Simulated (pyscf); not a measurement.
Thermochemistry of product channels of `[O]=[Hf]([F])[F]` + `[H]` [doublet] on the doublet surface, in eV, from ωB97M-D3(BJ)/def2-TZVP energies (ideal gas, 1 atm, RRHO with modes under 100 cm⁻¹ raised to 100, one conformer, R ln 2 for chiral ones without a mode under 150 cm⁻¹). PySCF, gas phase, ωB97X-D3(BJ)/def2-SVP geometries.

```tsv
products	ΔE	ΔH(298 K)	ΔG(298 K)	ΔG(1200 K)
`[OH][Hf][F]` [singlet] + `[F]` [doublet]	+3.14	+3.35	+3.30	+3.22
`[O][HfH]([F])[F]` [doublet]	?	-1.14	-0.83	+0.14
`[OH][Hf]([F])[F]` [doublet]	-3.40	-3.17	-2.86	-1.91
`[O]` [triplet] + `[F][HfH][F]` [doublet]	+3.62	+3.68	+3.61	?
`[O]=[HfH][F]` + `[F]` [doublet]	+3.19	+3.27	+3.22	?
```

Task: Fill in the missing entries.

Result: 
- `[O][HfH]([F])[F]` [doublet], ΔE: -1.25
- `[O]` [triplet] + `[F][HfH][F]` [doublet], ΔG(1200 K): +3.42
- `[O]=[HfH][F]` + `[F]` [doublet], ΔG(1200 K): +3.11

The channel to [O–HfH(F)–F]• turns unfavourable between 298 and 1200 K (ΔG from -0.83 eV to +0.14 eV).

These are energies of the channels, which say nothing of barriers. Left out: orbital degeneracy and the spin-orbit lowering of F, O. Open-shell species with a d-block atom are single-reference here; other states, and whether the spin sits on metal or ligand, were not checked. Elements past Kr carry the def2 core potentials, without spin-orbit coupling.
